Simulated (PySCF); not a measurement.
## How good is the calculation?

Molfile (atoms numbered from 1):
```
C4H11N
     RDKit          3D

 16 15  0  0  0  0  0  0  0  0999 V2000
   -2.3094    0.0612   -0.7499 C   0  0  0  0  0  0  0  0  0  0  0  0
   -1.1410   -0.6214   -0.0510 C   0  0  0  0  0  0  0  0  0  0  0  0
    0.1180    0.2393   -0.0796 C   0  0  0  0  0  0  0  0  0  0  0  0
    1.1739   -0.3739    0.7044 N   0  0  0  0  0  0  0  0  0  0  0  0
    2.4127    0.3729    0.6658 C   0  0  0  0  0  0  0  0  0  0  0  0
   -3.1905   -0.5755   -0.7307 H   0  0  0  0  0  0  0  0  0  0  0  0
   -2.5523    0.9995   -0.2566 H   0  0  0  0  0  0  0  0  0  0  0  0
   -2.0626    0.2746   -1.7879 H   0  0  0  0  0  0  0  0  0  0  0  0
   -0.9331   -1.5784   -0.5363 H   0  0  0  0  0  0  0  0  0  0  0  0
   -1.3970   -0.8250    0.9897 H   0  0  0  0  0  0  0  0  0  0  0  0
   -0.0946    1.2157    0.3687 H   0  0  0  0  0  0  0  0  0  0  0  0
    0.4227    0.4146   -1.1287 H   0  0  0  0  0  0  0  0  0  0  0  0
    1.3358   -1.3197    0.3684 H   0  0  0  0  0  0  0  0  0  0  0  0
    2.8032    0.5253   -0.3533 H   0  0  0  0  0  0  0  0  0  0  0  0
    3.1630   -0.1530    1.2537 H   0  0  0  0  0  0  0  0  0  0  0  0
    2.2435    1.3526    1.1143 H   0  0  0  0  0  0  0  0  0  0  0  0
  1  2  1  0
  2  3  1  0
  3  4  1  0
  4  5  1  0
  1  6  1  0
  1  7  1  0
  1  8  1  0
  2  9  1  0
  2 10  1  0
  3 11  1  0
  3 12  1  0
  4 13  1  0
  5 14  1  0
  5 15  1  0
  5 16  1  0
M  END
```

Method: GFN2-xTB structure, PBE0/pcSseg-1 with gauge-including orbitals, in PySCF (one conformer, non-relativistic Hamiltonian, averaged over atoms made equivalent by symmetry, fast rotation or ring inversion, no solvent model).

Reference values: measured (solution, not stated per compound (mostly CDCl3 or CCl4); Pretsch, Buehlmann, Badertscher, Structure Determination of Organic Compounds, 4th ed. (2009)).
```csv
atoms,quantity,reference,computed,"computed, scaled"
C3,δ $^{13}$C,54.0,60.5,56.8
C2,δ $^{13}$C,23.2,28.8,25.9
C1,δ $^{13}$C,12.5,14.2,11.7
```

Computed shifts are σ(ref) − σ with the named reference compound (TMS for H and C) calculated as an isolated molecule at the same level. The measured values may be among those fitted. Expected solution values come from regression of measured δ (H and C: mostly CDCl3, vs TMS) on computed σ: $^{13}$C: δ = 179.97 − 0.974σ (rms 2.1 ppm, 958 shifts, 2.3 ppm with the 13 outliers that the fit left out). Occasional misses reach two or three times the rms, and more in compound classes unlike the fitted ones.

Question: How far are the unscaled $^{13}$C shifts from the references?

Answer: Mean signed difference +4.60 ppm, mean absolute 4.60 ppm over 3 comparisons; the largest is +6.5 ppm at C3 (sp3 CH2 bonded to N).

Cost: the PBE0/pcSseg-1 NMR shielding run behind this (16 atoms in its input) took 9 s of wall time on one thread (processor not recorded).
